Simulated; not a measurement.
in.yaml

```yaml
crystal:
  periodic: [false, false, false]
  atoms:
    - {symbol: P, position_ang: [0.064708, -0.079036, 1.516991]}
    - {symbol: N, position_ang: [-0.100166, 0.085012, -0.101231]}
    - {symbol: Si, position_ang: [-0.023546, 0.000456, -1.690012]}
    - {symbol: H, position_ang: [0.059563, 1.234711, 1.880911]}
basis:
  gaussian: {orbitals: def2-SVP, fitting: {mean_field: def2-universal-jkfit}}
magnetization: {spin_polarized: false, initial_magnetization: 1}
correlation: {method: afqmc, electrons: outside_noble_gas}
scf: {omitted_lower_state_checks: [cluster_reference]}
```

```sh
$ dft run in.yaml --threads 1 --pin off --events-out ev --progress --plain --max-ram 2393MiB
```

**Question.** One thing in this input was set wrong on purpose, beside settings that are merely unusual. What is the gravest fault, and what does the program do?

**Answer.** A method name that the input doesn't accept. How the run ends: refused.
```
Error: YAML parse error: error: line 11 column 23: unknown variant `afqmc`, expected one of mp2, rpa, ccsd, ccsd_t, bccd, bccd_t, ccsdt, ccsdt_q, ccsdt_q_b, ccsdtq, fci, sc_nevpt2, fic_nevpt4_sd, fic_mrcisd_q, fic_mrcisd_q_relaxed
  --> <input>:11:23
   |
 9 |   gaussian: {orbitals: def2-SVP, fitting: {mean_field: def2-universal-jkfit}}
10 | magnetization: {spin_polarized: false, initial_magnetization: 1}
11 | correlation: {method: afqmc, electrons: outside_noble_gas}
   |                       ^ unknown variant `afqmc`, expected one of mp2, rpa, ccsd, ccsd_t, bccd, bccd_t, ccsdt, ccsdt_q, ccsdt_q_b, ccsdtq, fci, sc_nevpt2, fic_nevpt4_sd, fic_mrcisd_q, fic_mrcisd_q_relaxed
12 | scf: {omitted_lower_state_checks: [cluster_reference]}
   |
```

The CCSD(T)/def2-SVP run behind this (4 atoms in its input) lasted 0.03 s of wall time on one thread of Arm Neoverse V1. The host was shared with other jobs. The program was a development build.
